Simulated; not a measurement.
Input (B3LYP-D3(BJ)/def2-TZVP):

Input:
```yaml
crystal:
  periodic: [false, false, false]
  atoms:
    - {symbol: N, position_ang: [0.03086583, 0.03266719, 0.52704262]}
    - {symbol: N, position_ang: [-0.03251871, 0.02921418, -0.53937531]}
basis:
  gaussian:
    orbitals: def2-TZVP
hamiltonian:
  xc: b3lyp
  dispersion: d3bj
total_charge: 1
magnetization: {spin_polarized: true, initial_magnetization: 1}
relax: {f_tol: 0.002, max_steps: 150}
```

End of the output:

```
relax step   1: F+E_penalty+E_count = -2965.74204918 eV  Δ(F+E_penalty+E_count) = +0.000e0 eV  max|allowed force component| = 5.732e0 eV/Å  Δτ_max = 0.0000 Å  (41 SCF iters, accepted)
these checks for a lower state are left out or cut short: starts, cluster_reference, orbital_swaps, neighbouring_geometries, increment
integrals: 0.01 GiB planned
310 factors; their error is unknown
mean field: 0.12 GiB planned
mean field -2965.81817292 eV, -108.9918075511 hartree, gradient 1.0e-5 eV, S^2 0.753958; 0 other end points of the search recorded, 0 dependent functions left out
the calculation of the forces begins
reference -2965.81828667 eV, -108.9918117314 hartree; 7, 6 occupied and 55, 56 virtual orbitals, 310 factors
relax step   2: F+E_penalty+E_count = -2965.83865042 eV  Δ(F+E_penalty+E_count) = -9.660e-2 eV  max|allowed force component| = 7.039e-1 eV/Å  Δτ_max = 0.0205 Å  (33 SCF iters, accepted)
these checks for a lower state are left out or cut short: starts, cluster_reference, orbital_swaps, neighbouring_geometries, increment
integrals: 0.01 GiB planned
310 factors; their error is unknown
mean field: 0.12 GiB planned
mean field evaluation 32: about -2965.8200 eV, gradient 1.8e-5 eV
mean field -2965.81997682 eV, -108.9918738431 hartree, gradient 1.0e-5 eV, S^2 0.753907; 0 other end points of the search recorded, 0 dependent functions left out
the calculation of the forces begins
reference -2965.82009039 eV, -108.9918780166 hartree; 7, 6 occupied and 55, 56 virtual orbitals, 310 factors
relax step   3: F+E_penalty+E_count = -2965.84045471 eV  Δ(F+E_penalty+E_count) = -1.804e-3 eV  max|allowed force component| = 6.118e-2 eV/Å  Δτ_max = 0.0023 Å  (33 SCF iters, accepted)
these checks for a lower state are left out or cut short: starts, cluster_reference, orbital_swaps, neighbouring_geometries, increment
integrals: 0.01 GiB planned
310 factors; their error is unknown
mean field: 0.12 GiB planned
mean field -2965.81999014 eV, -108.9918743326 hartree, gradient 6.9e-6 eV, S^2 0.753902; 0 other end points of the search recorded, 0 dependent functions left out
the calculation of the forces begins
reference -2965.82010369 eV, -108.9918785054 hartree; 7, 6 occupied and 55, 56 virtual orbitals, 310 factors
relax step   4: F+E_penalty+E_count = -2965.84046806 eV  Δ(F+E_penalty+E_count) = -1.336e-5 eV  max|allowed force component| = 4.032e-3 eV/Å  Δτ_max = 0.0002 Å  (26 SCF iters, accepted)
these checks for a lower state are left out or cut short: starts, cluster_reference, orbital_swaps, neighbouring_geometries, increment
integrals: 0.01 GiB planned
310 factors; their error is unknown
mean field: 0.12 GiB planned
mean field -2965.81999019 eV, -108.9918743345 hartree, gradient 9.3e-6 eV, S^2 0.753903; 0 other end points of the search recorded, 0 dependent functions left out
the calculation of the forces begins
reference -2965.82010374 eV, -108.9918785074 hartree; 7, 6 occupied and 55, 56 virtual orbitals, 310 factors
relax step   5: F+E_penalty+E_count = -2965.84046811 eV  Δ(F+E_penalty+E_count) = -4.770e-8 eV  max|allowed force component| = 1.711e-3 eV/Å  Δτ_max = 0.0000 Å  (23 SCF iters, accepted)
integrals: 0.01 GiB planned
310 factors; their error is unknown
mean field: 0.12 GiB planned
mean field evaluation 64: about -2965.8200 eV, gradient 4.4e-6 eV
mean field -2965.81999019 eV, -108.9918743345 hartree, gradient 1.2e-5 eV, S^2 0.753903; 2 other end points of the search recorded, 0 dependent functions left out
the calculation of the forces begins
reference -2965.82010374 eV, -108.9918785074 hartree; 7, 6 occupied and 55, 56 virtual orbitals, 310 factors
Total energy: -2965.84058166 eV, -108.9926310571 hartree
Atom 0 at     0.031929     0.032725     0.544928 Å, force    -0.000102    -0.000006    -0.001712 eV/Å
Atom 1 at    -0.033582     0.029156    -0.557260 Å, force     0.000102     0.000006     0.001712 eV/Å
Dipole moment:    -0.000000    -0.000000     0.000000 e Å
```
